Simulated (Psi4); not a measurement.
# UBHLYP/def2-TZVP run of SiH3O2 (SMILES [O][SiH2]O)

Aim: the vertical doublet–quartet gap of SiH3O2 at UBHLYP/def2-TZVP, from 2 runs. 

The results are computed with Psi4 1.11.

2 further runs of the same task are left out: 2 set aside as unsound or not needed.

## (1) The molecule

SiH3O2 has 6 atoms, charge 0, and is taken as a doublet. SMILES: `[O][SiH2]O`. The shape is that of a PBE0-D4/def2-TZVP optimisation. This is one conformer, not always the lowest.

Bond lengths: O1–Si2 1.647 Å, Si2–O3 1.632 Å, Si2–H4 1.494 Å, Si2–H5 1.479 Å, O3–H6 0.959 Å. Angles: O1–Si2–O3 117.2°, O1–Si2–H4 98.3°, O1–Si2–H5 110.2°, O3–Si2–H4 112.7°, O3–Si2–H5 105.0°, Si2–O3–H6 119.0°, H4–Si2–H5 113.8°.

## (2) Energy and forces at UBHLYP/def2-TZVP

job.in reads:

```
memory 1.6 GB

molecule m {
  0 2
  O
  Si 1 r2
  O 2 r3 1 a3
  H 2 r4 3 a4 1 d4
  H 2 r5 4 a5 1 d5
  H 3 r6 2 a6 5 d6

  r2 = 1.647442
  r3 = 1.63214
  a3 = 117.21792
  r4 = 1.49439
  a4 = 112.70711
  d4 = -112.99337
  r5 = 1.478845
  a5 = 113.81224
  d5 = -116.41695
  r6 = 0.95853
  a6 = 119.0274
  d6 = 179.93881
  symmetry c1
  no_reorient
  no_com
}

set basis def2-TZVP
set reference uks
set puream true
set e_convergence 1e-09
set d_convergence 1e-08
set scf_type pk
set dft_radial_points 99
set dft_spherical_points 590
set maxiter 200

e, wfn = gradient("bhhlyp", return_wfn=True)
oeprop(wfn, "MULLIKEN_CHARGES", "QUADRUPOLE", "LOWDIN_CHARGES")
```

Launch:

```
psi4 -n 1 job.in job.out
```

job.out:

```text
[...]
  Running in c1 symmetry.
[...]
  Nuclear repulsion =  110.735251700059365
[...]
  Multiplicity = 2
[...]
  Nalpha       = 17
  Nbeta        = 16
[...]
    Number of basis functions: 117
[...]
   @UKS iter   1:  -441.39644558839848   -4.75955e-01   7.54163e-03 ADIIS/DIIS
[...]
   @UKS iter  21:  -441.76094847251989   -2.27374e-12   5.06211e-09 DIIS
[...]
   @S^2 Observed:                7.553811627E-01
[...]
    Orbital Energies [Eh]
    ---------------------
    Alpha Occupied:
       1A    -67.177575     2A    -19.742265     3A    -19.699880
       4A     -5.639636     5A     -3.904525     6A     -3.903805
       7A     -3.902955     8A     -1.166517     9A     -1.142100
      10A     -0.663586    11A     -0.569350    12A     -0.529414
      13A     -0.493190    14A     -0.479579    15A     -0.434676
      16A     -0.427465    17A     -0.396280
    Alpha Virtual:
      18A      0.041089    19A      0.064849    20A      0.105999
      21A      0.119629    22A      0.135537    23A      0.186145
      24A      0.215325    25A      0.255180    26A      0.272607
[...]
  @UKS Final Energy:  -441.76094847251989
   => Energetics <=
    Nuclear Repulsion Energy =            110.7352517000593650
    One-Electron Energy =                -830.6205912076965205
    Two-Electron Energy =                 298.3717584483837868
    DFT Exchange-Correlation Energy =     -20.2473674132665273
    Empirical Dispersion Energy =           0.0000000000000000
    VV10 Nonlocal Energy =                  0.0000000000000000
    Total Energy =                       -441.7609484725198854
[...]
  -Total Gradient:
     Atom            X                  Y                   Z
    ------   -----------------  -----------------  -----------------
       1        0.001230277322     0.002341096616     0.000617767380
       2       -0.001686746949    -0.004239244339    -0.008863087309
       3       -0.007110481859    -0.000478215415     0.007682054666
       4        0.005629155377     0.004116173147     0.000075066692
       5       -0.004608050538     0.003212694098     0.002774437156
       6        0.006534587674    -0.004949340604    -0.002275417162
[...]
 Multipole Moments:
 ------------------------------------------------------------------------------------
     Multipole            Electronic (a.u.)      Nuclear  (a.u.)        Total (a.u.)
 ------------------------------------------------------------------------------------
 L = 1.  Multiply by 2.5417464519 to convert [e a0] to [Debye]
 Dipole X            :         -0.2690168            0.6878178            0.4188010
 Dipole Y            :         -0.7029507            0.4874846           -0.2154661
 Dipole Z            :         -1.4137055            1.7895271            0.3758216
 Magnitude           :                                                    0.6025461
 L = 2.  Multiply by 1.3450342976 to convert [e a0^2] to [Debye ang]
 Quadrupole XX       :        -30.1428973           12.6509006          -17.4919967
 Quadrupole XY       :          1.8423117           -3.7223806           -1.8800689
[...]
  Mulliken Charges: (a.u.)
   Center  Symbol    Alpha    Beta     Spin     Total
       1     O     4.63023  3.68711  0.94312 -0.31734
       2    SI     6.65657  6.69757 -0.04100  0.64586
       3     O     4.28039  4.28288 -0.00250 -0.56327
       4     H     0.56062  0.49304  0.06758 -0.05366
       5     H     0.53972  0.50706  0.03265 -0.04678
       6     H     0.33247  0.33233  0.00014  0.33520
   Total alpha = 17.00000, Total beta = 16.00000, Total charge = -0.00000
  Lowdin Charges: (a.u.)
   Center  Symbol    Alpha    Beta     Spin     Total
[...]
```

Wall time 37 s (1 thread of Intel Xeon 6975P-C (Granite Rapids), shared host); peak memory 0.71 GiB.

## (3) The quartet

run.py reads:

```python
import psi4

psi4.set_memory(1600000000)
psi4.set_num_threads(1)
psi4.set_output_file('run.log', False)

geom = psi4.geometry("""
0 4
O
Si 1 1.647442
O 2 1.63214 1 117.21792
H 2 1.49439 3 112.70711 1 -112.99337
H 2 1.478845 4 113.81224 1 -116.41695
H 3 0.95853 2 119.0274 5 179.93881
symmetry c1
""")

psi4.set_options({
    'reference': 'uks',
    'puream': True,
    'e_convergence': 1e-09,
    'd_convergence': 1e-08,
    'scf_type': 'pk',
    'dft_radial_points': 99,
    'dft_spherical_points': 590,
    'maxiter': 200,
})

e, wfn = psi4.gradient('bhhlyp/def2-TZVP', molecule=geom, return_wfn=True)
psi4.oeprop(wfn, 'DIPOLE', 'MULLIKEN_CHARGES', 'LOWDIN_CHARGES', title='BHHLYP')
print('gradient / Eh bohr^-1')
print(e.np.round(6))
print(f'energy = {wfn.energy():.10f} Eh')
for k, v in sorted(psi4.core.scalar_variables().items()):
    print(f'{k:45s} {v:18.10f}')
```

Launch:

```
python run.py
```

run.log (excerpt; [...] marks lines left out):

```text
[...]
  Running in c1 symmetry.
[...]
  Nuclear repulsion =  110.735251700059365
[...]
  Multiplicity = 4
[...]
  Nalpha       = 18
  Nbeta        = 15
[...]
    Number of basis functions: 117
[...]
   @UKS iter   1:  -441.23208303834105   -3.11593e-01   6.19214e-03 ADIIS/DIIS
[...]
   @UKS iter  27:  -441.46711843485554   -6.28688e-11   8.54222e-09 DIIS
[...]
   @S^2 Observed:                3.770673691E+00
[...]
  @UKS Final Energy:  -441.46711843485554
   => Energetics <=
    Nuclear Repulsion Energy =            110.7352517000593650
    One-Electron Energy =                -829.2198139877868925
    Two-Electron Energy =                 297.1910276789811292
    DFT Exchange-Correlation Energy =     -20.1735838261091764
    Empirical Dispersion Energy =           0.0000000000000000
    VV10 Nonlocal Energy =                  0.0000000000000000
    Total Energy =                       -441.4671184348555357
[...]
  -Total Gradient:
     Atom            X                  Y                   Z
    ------   -----------------  -----------------  -----------------
       1        0.000591636060    -0.014911320902     0.034835733922
       2        0.009781737127     0.035288849506    -0.040048553970
       3        0.011301324074    -0.016853953570    -0.009282678502
       4       -0.014999028466    -0.007271672941     0.004059576457
       5        0.003093147279    -0.000623453879     0.006376361955
       6       -0.009780136179     0.004377423891     0.004071261648
[...]
 Multipole Moments:
 ------------------------------------------------------------------------------------
     Multipole            Electronic (a.u.)      Nuclear  (a.u.)        Total (a.u.)
 ------------------------------------------------------------------------------------
 L = 1.  Multiply by 2.5417464519 to convert [e a0] to [Debye]
 Dipole X            :         -0.5049341            0.6878178            0.1828836
 Dipole Y            :          0.0513925            0.4874846            0.5388771
 Dipole Z            :         -1.8792832            1.7895271           -0.0897561
 Magnitude           :                                                    0.5760999
[...]
  Mulliken Charges: (a.u.)
   Center  Symbol    Alpha    Beta     Spin     Total
       1     O     4.66522  3.33058  1.33463  0.00420
       2    SI     7.55855  6.55074  1.00781 -0.10929
       3     O     4.17003  4.18183 -0.01180 -0.35187
[...]
```

On the terminal:

```text
gradient / Eh bohr^-1
[[ 0.000592 -0.014911  0.034836]
 [ 0.009782  0.035289 -0.040049]
 [ 0.011301 -0.016854 -0.009283]
 [-0.014999 -0.007272  0.00406 ]
 [ 0.003093 -0.000623  0.006376]
 [-0.00978   0.004377  0.004071]]
energy = -441.4671184349 Eh
CURRENT ENERGY                                   -441.4671184349
CURRENT REFERENCE ENERGY                         -441.4671184349
DD SOLVATION ENERGY                                 0.0000000000
DFT FUNCTIONAL TOTAL ENERGY                      -441.4671184349
DFT TOTAL ENERGY                                 -441.4671184349
DFT VV10 ENERGY                                     0.0000000000
DFT XC ENERGY                                     -20.1735838261
GRID ELECTRONS ALPHA                               17.9999999235
GRID ELECTRONS BETA                                14.9999999795
GRID ELECTRONS TOTAL                               32.9999999031
NUCLEAR REPULSION ENERGY                          110.7352517001
ONE-ELECTRON ENERGY                              -829.2198139878
PCM POLARIZATION ENERGY                             0.0000000000
PE ENERGY                                           0.0000000000
SCF ITERATION ENERGY                             -441.4671184349
SCF ITERATIONS                                     27.0000000000
SCF TOTAL ENERGY                                 -441.4671184349
TWO-ELECTRON ENERGY                               297.1910276790
XC GRID RADIAL POINTS                              99.0000000000
XC GRID SPHERICAL POINTS                          590.0000000000
XC GRID TOTAL POINTS                           336425.0000000000
```

Wall time 48 s (1 thread of Intel Xeon 6975P-C (Granite Rapids), shared host); peak memory 0.71 GiB.

## (4) Summary of results

Level: UBHLYP/def2-TZVP.

```
                                        quantity          value
                           doublet: total energy  -441.76095 Eh
                          doublet: dipole moment         1.53 D
     doublet: HOMO energy (highest over α and β)      -10.78 eV
      doublet: LUMO energy (lowest over α and β)       -2.98 eV
                                   doublet: ⟨S²⟩          0.755
               doublet: largest force on an atom     0.539 eV/Å
                           quartet: total energy  -441.46712 Eh
                          quartet: dipole moment         1.46 D
     quartet: HOMO energy (highest over α and β)       -2.39 eV
                                   quartet: ⟨S²⟩          3.771
               quartet: largest force on an atom     2.791 eV/Å
vertical energy of the quartet above the doublet       7.996 eV
```

What this shows: At this shape the quartet lies 8.00 eV (184 kcal/mol) above the doublet. The largest force (doublet) is 0.54 eV/Å: the shape isn't a stationary point for this species at this level.
